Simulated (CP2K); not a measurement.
**C2ClFN− (SMILES N#C[C-](F)Cl): AM1**

Aim: the vertical ionisation energy of C2ClFN− at AM1, from 2 runs. 

Program for the calculation: CP2K 2026.2.

3 further runs of the same task are left out: 3 set aside as unsound or not needed.

## Step 1: The structure to begin with

C2ClFN−: 5 atoms, total charge -1, spin state singlet. SMILES: `N#C[C-](F)Cl`. The shape is that of a GFN2-xTB optimisation.

Bond lengths: N1–C2 1.166 Å, C2–C3 1.382 Å, C3–F4 1.414 Å, C3–Cl5 1.811 Å. Angles: N1–C2–C3 164.4°, C2–C3–F4 114.7°, C2–C3–Cl5 112.0°, F4–C3–Cl5 107.3°.

## Step 2: Energy and gradient at AM1

The input, run.inp:

```
&global
    project run
    run_type ENERGY_FORCE
    print_level MEDIUM
&end

&force_eval
    method Quickstep
    &dft
        charge -1
        &qs
            method AM1
            eps_default 1.0E-10
            &se
                &coulomb
                    cutoff [angstrom] 50
                    rc_range [angstrom] 0
                &end
                &exchange
                    cutoff [angstrom] 50
                    rc_range [angstrom] 0
                &end
            &end
        &end
        &poisson
            periodic NONE
            poisson_solver ANALYTIC
        &end
        &scf
            scf_guess ATOMIC
            eps_scf 1.0E-06
            max_scf 80
            added_mos 2
            &diagonalization
                algorithm STANDARD
            &end
            &mixing
                method DIRECT_P_MIXING
                alpha 0.4
            &end
        &end
        &print
            &moments
                periodic F
                reference COM
                max_moment 1
            &end
            &mo ON
                energies T
                occupation_numbers T
                ndigits 6
                &each
                    qs_scf 0
                &end
                add_last NUMERIC
            &end
            &hirshfeld OFF
            &end
        &end
    &end
    &subsys
        &cell
            abc 14.2 14.6 14.6
            periodic NONE
        &end
        &coord
            UNIT bohr
            N      1.6089506    -1.6406035     3.1253991
            C      0.6210774    -0.7760727     1.3556517
            C     -0.0298577    -0.0951666    -1.0797328
            F     -2.5178900    -0.7566085    -1.7946918
            Cl     0.3177386     3.2684325    -1.6066263
        &end
        &topology
            &center_coordinates
            &end
        &end
    &end
    &print
        &forces ON
        &end
    &end
&end
```

The run is started by

```
$ OMP_NUM_THREADS=1 cp2k.psmp -i run.inp -o run.out
```

The log of the run:

```text
CP2K| version string:                                       CP2K version 2026.2
[...]
 GLOBAL| Method name                                                        CP2K
[...]
 GLOBAL| Run type                                                   ENERGY_FORCE
[...]
                             - Atoms:                                          5
[...]
                             - Spherical basis functions:                     20
[...]
 Number of electrons:                                                         28
[...]
     1 P_Mix/Diag. 0.40E+00    0.0     0.66635028       -43.6857983132 -4.37E+01
[...]
    20 DIIS/Diag.  0.24E-06    0.0     0.00000095       -48.5770086886 -1.16E-11
  *** SCF run converged in    20 steps ***
  Core-core repulsion energy [eV]:                           1694.63922781982956
  Core Hamiltonian energy [eV]:                             -2207.67621884578739
  Two-electron integral energy [eV]:                        -1617.62127800345661
  Electronic energy [eV]:                                   -3016.48685784751569
  Total energy [eV]:                                        -1321.84763002768614
  Atomic reference energy [eV]:                              1320.32574390997024
  Heat of formation [kcal/mol]:                               -35.09553039290219
[...]
 SE_DIPOLE| Moment [Debye]          1.47919778      -2.15989573       0.65699498
 SE_DIPOLE| Derivative [a.u.]       0.00000000       0.00000000       0.00000000
 ENERGY| Total FORCE_EVAL ( QS ) energy [hartree]            -48.577008688561932
 FORCES| Atomic forces [hartree/bohr]
 FORCES|   Atom     x               y               z               |f|
 FORCES|      1  9.15586568E-03 -8.56921295E-03  2.36978990E-02   2.68114100E-02
 FORCES|      2  9.00205375E-03 -3.80047814E-03  1.80579303E-02   2.05321565E-02
 FORCES|      3 -6.24776770E-02  5.72501275E-03 -5.17898440E-02   8.13536959E-02
 FORCES|      4  3.86753883E-02  4.46734654E-03  8.56199197E-03   3.98628969E-02
 FORCES|      5  5.64436930E-03  2.17733180E-03  1.47202272E-03   6.22627734E-03
 FORCES| Sum    -6.10622664E-16  0.00000000E+00  0.00000000E+00
 FORCES| Total atomic force                                       6.10622664E-16
[...]
```

Wall time 0.28 s (1 thread of Arm Neoverse V1, shared host).

## Step 3: Doublet neutral C2ClFN at the same level

The input, run.inp:

```
&GLOBAL
  PROJECT run
  RUN_TYPE ENERGY_FORCE
  PRINT_LEVEL MEDIUM
&END

&FORCE_EVAL
  METHOD QUICKSTEP
  &DFT
    MULTIPLICITY 2
    UKS T
    &QS
      METHOD AM1
      EPS_DEFAULT 1.0E-10
      &SE
        &COULOMB
          CUTOFF [angstrom] 50
          RC_RANGE [angstrom] 0
        &END
        &EXCHANGE
          CUTOFF [angstrom] 50
          RC_RANGE [angstrom] 0
        &END
      &END
    &END
    ! isolated system
    &POISSON
      PERIODIC NONE
      POISSON_SOLVER ANALYTIC
    &END
    ! self-consistent field
    &SCF
      SCF_GUESS ATOMIC
      EPS_SCF 1.0E-06
      MAX_SCF 100
      ADDED_MOS 2
      &DIAGONALIZATION
        ALGORITHM STANDARD
      &END
      &MIXING
        METHOD DIRECT_P_MIXING
        ALPHA 0.4
      &END
    &END
    ! extra output
    &PRINT
      &MOMENTS
        PERIODIC F
        REFERENCE COM
        MAX_MOMENT 1
      &END
      &MO ON
        ENERGIES T
        OCCUPATION_NUMBERS T
        NDIGITS 6
        &EACH
          QS_SCF 0
        &END
        ADD_LAST NUMERIC
      &END
      &HIRSHFELD OFF
      &END
    &END
  &END
  ! structure
  &SUBSYS
    &CELL
      ABC 14.2 14.6 14.6
      PERIODIC NONE
    &END
    &COORD
      UNIT bohr
      N      1.6089506    -1.6406035     3.1253991
      C      0.6210774    -0.7760727     1.3556517
      C     -0.0298577    -0.0951666    -1.0797328
      F     -2.5178900    -0.7566085    -1.7946918
      Cl     0.3177386     3.2684325    -1.6066263
    &END
    &TOPOLOGY
      &CENTER_COORDINATES
      &END
    &END
  &END
  &PRINT
    &FORCES ON
    &END
  &END
&END
```

The run is started by

```
$ OMP_NUM_THREADS=1 cp2k.psmp run.inp > run.out
```

The log of the run:

```text
CP2K| version string:                                       CP2K version 2026.2
[...]
 GLOBAL| Method name                                                        CP2K
[...]
 GLOBAL| Run type                                                   ENERGY_FORCE
[...]
                             - Atoms:                                          5
[...]
                             - Spherical basis functions:                     20
[...]
 Number of electrons:                                                         14
[...]
     1 P_Mix/Diag. 0.40E+00    0.0     0.36195280       -43.3051234613 -4.33E+01
[...]
    25 DIIS/Diag.  0.17E-06    0.0     0.00000088       -48.4892288491 -6.51E-12
  *** SCF run converged in    25 steps ***
  Core-core repulsion energy [eV]:                           1694.63922781982956
  Core Hamiltonian energy [eV]:                             -2146.11299389496844
  Two-electron integral energy [eV]:                        -1735.97050609125495
  Electronic energy [eV]:                                   -3014.09824694059580
  Total energy [eV]:                                        -1319.45901912076647
  Atomic reference energy [eV]:                              1320.32574390997024
  Heat of formation [kcal/mol]:                                19.98715004210464
[...]
 SE_DIPOLE| Moment [Debye]          0.03755481      -0.22010821       0.49364017
 SE_DIPOLE| Derivative [a.u.]       0.00000000       0.00000000       0.00000000
 ENERGY| Total FORCE_EVAL ( QS ) energy [hartree]            -48.489228849083219
 FORCES| Atomic forces [hartree/bohr]
 FORCES|   Atom     x               y               z               |f|
 FORCES|      1 -4.53900548E-03  2.89855838E-03  1.58397586E-02   1.67302769E-02
 FORCES|      2  4.22324803E-02 -3.30368406E-02  1.98837796E-02   5.71872356E-02
 FORCES|      3 -1.22668811E-01  6.44420139E-02 -3.82012811E-02   1.43734993E-01
 FORCES|      4  7.30766395E-02  4.85429528E-04  5.11825165E-03   7.32572685E-02
 FORCES|      5  1.18986970E-02 -3.47891612E-02 -2.64050879E-03   3.68624065E-02
 FORCES| Sum    -8.88178420E-16 -2.77555756E-16  4.44089210E-16
 FORCES| Total atomic force                                       1.03107387E-15
[...]
```

Wall time 0.3 s (1 thread of Arm Neoverse V1, shared host).

## Step 4: Summary of results

At AM1:

| quantity | value |
| --- | --- |
| singlet C2ClFN−: total energy | -48.57701 Eh |
| singlet C2ClFN−: HOMO energy | -2.91 eV |
| singlet C2ClFN−: LUMO energy | 6.19 eV |
| singlet C2ClFN−: HOMO–LUMO gap | 9.10 eV |
| singlet C2ClFN−: heat of formation at this unrelaxed shape | -35.1 kcal/mol |
| singlet C2ClFN−: largest force on an atom | 4.183 eV/Å |
| doublet neutral C2ClFN: total energy | -48.48923 Eh |
| doublet neutral C2ClFN: dipole moment | 0.54 D |
| doublet neutral C2ClFN: HOMO energy (highest over α and β) | -11.42 eV |
| doublet neutral C2ClFN: LUMO energy (lowest over α and β) | -1.93 eV |
| doublet neutral C2ClFN: heat of formation at this unrelaxed shape | 20.0 kcal/mol |
| doublet neutral C2ClFN: largest force on an atom | 7.391 eV/Å |
| vertical detachment energy (to the doublet neutral) | 2.389 eV |

Removing an electron at fixed nuclei costs 2.39 eV (230 kJ/mol). The largest force (singlet C2ClFN−) is 4.18 eV/Å: the shape isn't a stationary point for this species at this level.
